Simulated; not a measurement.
Reactions of `C#CC(C)N`.

Isolated molecules relaxed with PBE0-D4/def2-TZVP; ΔE leaves out vibrations. CCSD(T)/CBS is the MP2 limit (def2-TZVPP, def2-QZVPP) plus CCSD(T) − MP2 in def2-TZVPP, frozen cores. This one scheme is used for every species. DFT in def2-TZVPP. Each species was taken in one conformer, which may not be the lowest.

| reaction | B2PLYP (kJ/mol) | ωB97X-V (kJ/mol) |
| --- | --- | --- |
| `C#CC(C)N` + `OCF` → `C#COCF` + `CCN` | 91 | 89 |
| `C#CC(C)N` → `CC1(C)C=N1` | 12 | -7 |
| `C#CC(C)N` → `CC#CNC` | 15 | 17 |
| `C#CC(C)N` → `C=NC(=C)C` | -62 | -64 |
| `C#CC(C)N` + ethylene → `C#CC(N)C=C` + CH₄ | -9 | -8 |
| `C#CC(C)N` → `CCCC#N` | -168 | -169 |
| `C#CC(C)N` + H₂O → `C#CC(C)O` + NH₃ | 9 | 10 |
| `C#CC(C)N` + H₂O → `CC(N)O` + acetylene | 31 | 28 |
| `C#CC(C)N` + `OCS` → `C#CSCO` + `CCN` | 2 | 8 |
| `C#CC(C)N` → `CCC1=NC1` | 2 | -15 |

Problem. Give the CCSD(T)/CBS values in the same order. (Estimate.)

Solution. The calculation gave: 100, 12, 29, -55, -8, -160, 15, 36, 8, 7 kJ/mol.

Largest T1 diagnostic: 0.013, for `C#C`.

Wall-clock times of runs on species here: CCSD(T)/def2-TZVPP single point (19 runs), 0.3 s to 4.4 min each. They ran on 2 to 4 threads of various AMD EPYC, Arm Neoverse and Intel Xeon processors (where recorded). Some shared hosts; development build.
